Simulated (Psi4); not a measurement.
# quartet NS at UMP2/cc-pVDZ (density fitting, density fitting for correlation, sweep point 5)

Wanted: a single-point energy of quartet NS. 

The calculation is run with Psi4 1.11.

13 further runs of the same task are left out: 12 that didn't finish, 1 set aside as unsound or not needed.

**1. The molecule**

NS has 2 atoms, charge 0, and is taken as a quartet. SMILES of the parent species: `[N]=S`. The coordinates come from a PBE0-D4/def2-TZVP relaxation. That shape belongs to the parent species and isn't relaxed for this state.

Bond lengths: N1–S2 1.486 Å.

**2. The energy at UMP2/cc-pVDZ (density fitting, density fitting for correlation, sweep point 5)**

job.in reads:

```
memory 1600 mb

molecule molecule1 {
  0 4
  N      0.000000     0.000000    -0.011220
  S      0.000000     0.000000     1.474400
  symmetry c1
}

set basis cc-pVDZ
set reference uhf
set puream true
set scf_type df
set num_frozen_docc 6
set maxiter 100

energy('mp2')
print_variables()
```

On the command line:

```console
$ psi4 job.in job.out -n 1
```

job.out:

```text
[...]
  Running in c1 symmetry.
[...]
  Nuclear repulsion =   39.894352253631489
[...]
  Multiplicity = 4
[...]
  Nalpha       = 13
  Nbeta        = 10
[...]
    Number of basis functions: 32
[...]
   @DF-UHF iter   1:  -451.74513586418271   -4.42868e-01   7.34910e-03 ADIIS/DIIS
[...]
   @DF-UHF iter  14:  -451.81271471170152   -7.38964e-13   5.46747e-09 DIIS
[...]
   @S^2 Observed:                3.790708965E+00
[...]
    Orbital Energies [Eh]
    ---------------------
    Alpha Occupied:
       1A    -92.013104     2A    -15.703921     3A     -9.013918
       4A     -6.699191     5A     -6.696367     6A     -6.696367
       7A     -1.324199     8A     -0.919804     9A     -0.657028
      10A     -0.650393    11A     -0.650393    12A     -0.369130
      13A     -0.369130
    Alpha Virtual:
      14A      0.226365    15A      0.641298    16A      0.652965
      17A      0.652965    18A      0.703855    19A      0.764644
      20A      0.775469    21A      0.775469    22A      0.825879
      23A      0.825879    24A      0.931975    25A      0.931975
[...]
  @DF-UHF Final Energy:  -451.81271471170152
   => Energetics <=
    Nuclear Repulsion Energy =             39.8943522536314887
    One-Electron Energy =                -702.3258774725795774
    Two-Electron Energy =                 210.6188105072465362
    Total Energy =                       -451.8127147117015738
  UHF NO Occupations:
  HONO-2 :   11  A 1.0000000
  HONO-1 :   12  A 1.0000000
[...]
 Multipole Moments:
 ------------------------------------------------------------------------------------
     Multipole            Electronic (a.u.)      Nuclear  (a.u.)        Total (a.u.)
 ------------------------------------------------------------------------------------
 L = 1.  Multiply by 2.5417464519 to convert [e a0] to [Debye]
 Dipole X            :         -0.0000000            0.0000000           -0.0000000
 Dipole Y            :          0.0000000            0.0000000            0.0000000
 Dipole Z            :         -0.1945761            0.0149414           -0.1796346
 Magnitude           :                                                    0.1796346
[...]
```

Run time: 3.3 s. Hardware: 1 thread of Intel Xeon at 2.70GHz, shared host; peak memory 0.24 GiB.

**3. Summary of results**

At UMP2/cc-pVDZ (density fitting, density fitting for correlation, sweep point 5), 6 core orbitals frozen:

| quantity | value |
| --- | --- |
| total energy | -452.03798 Eh |
| HOMO energy (Hartree–Fock orbitals) (highest over α and β) | -10.04 eV |
| LUMO energy (Hartree–Fock orbitals) (lowest over α and β) | -0.96 eV |
| correlation energy (6 core orbitals frozen) | -225.3 mEh |
| ⟨S²⟩ of the reference determinant | 3.791 |
